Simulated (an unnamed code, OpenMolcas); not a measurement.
**The same job for OpenMolcas**

The unnamed code runs this on doublet CF3:

run.yaml:
```yaml
crystal:
  periodic: [false, false, false]
  atoms:
    - symbol: F
      position_ang: [-1.222100, 0.038800, 0.331900]
    - symbol: C
      position_ang: [-0.066700, -0.100500, -0.481500]
    - symbol: F
      position_ang: [0.670200, -1.034400, 0.293700]
    - symbol: F
      position_ang: [0.618700, 1.096100, -0.144200]
basis:
  gaussian:
    orbitals: STO-3G
magnetization:
  spin_polarized: true
  initial_magnetization: 1
hamiltonian:
  xc: r2scan
accuracy: high
```

```bash
$ dft run run.yaml --threads 1 --pin off --max-ram 2610MiB --events-out events.jsonl --progress --plain --runs-dir runs
```

The shape is that of a PBE0-D4/def2-TZVPD optimisation. That shape belongs to the parent species and isn't relaxed for this state.

It gives a total energy of -332.658822 Eh.

Task: Write the same calculation for OpenMolcas 26.06 as an input file of the program's own.

Result: This input was run:

job.input:
```
&GATEWAY
 BasLib = $CurrDir
 BasisSet
 F.STO-3G....
 F1 -1.222100 0.038800 0.331900 angstrom
 F3 0.670200 -1.034400 0.293700 angstrom
 F4 0.618700 1.096100 -0.144200 angstrom
 End of Basis
 BasisSet
 C.STO-3G....
 C2 -0.066700 -0.100500 -0.481500 angstrom
 End of Basis

&SEWARD
 GridInput
 Grid=UltraFine
 End of Grid

&SCF
 UHF
 Spin = 2
 KSDFT = 2
 1.0 MGGA_X_R2SCAN
 1.0 MGGA_C_R2SCAN
 Thresholds = 1e-10 1e-07 1e-07 1e-05
 PrOrbitals = 1 1
```

```bash
$ export MOLCAS_MEM=1860
$ pymolcas job.input > job.log
```

(Basis files named in the input come from the Basis Set Exchange and aren't shown.)

Its energy is -332.658793 Eh, 0.029 mEh from the first.

Wall time of the runs with 4 atoms in the input: unnamed code, 4.5 s on one thread of Arm Neoverse V2. The hosts were shared, so the times are rough. The unnamed code was a development build.
